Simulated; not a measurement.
Elastic constant C44 (GPa) of solids drawn from the class of carbides, at two levels: LDA (plane waves, PAW), and PBEsol (PAW).

```tsv
solid	LDA	PBEsol
rock-salt TaC	190	186
rock-salt TiC	177	172
hexagonal WC	331	?
rock-salt ZrC	160	156
rock-salt NbC	179	174
rock-salt HfC	178	173
```

Q: Estimate the withheld PBEsol value from the other rows.

A: One way: carry over the typical ratio. The ratios PBEsol / LDA of the other rows, sorted from low to high: 0.972, 0.972, 0.972, 0.975, 0.979; median 0.972. Hexagonal WC: 331 × 0.972 = 322 GPa; the run gives 322 GPa. The ratios spread only from 0.972 to 0.979, much of it from rounding to whole GPa, so the two levels differ by nearly the same factor in these rock-salt carbides.

Over all 6 rows PBEsol is the larger in 0.

The program's runs of these crystals have no spin polarisation.

Spin–orbit coupling is left out, also for the solids with elements from indium on (rock-salt TaC, hexagonal WC, rock-salt HfC); its size isn't shown.

Each level is taken at its own relaxed cell. The program's density-functional and Hartree–Fock values are scalar-relativistic unless marked +SOC, with PAW data made under PBE.
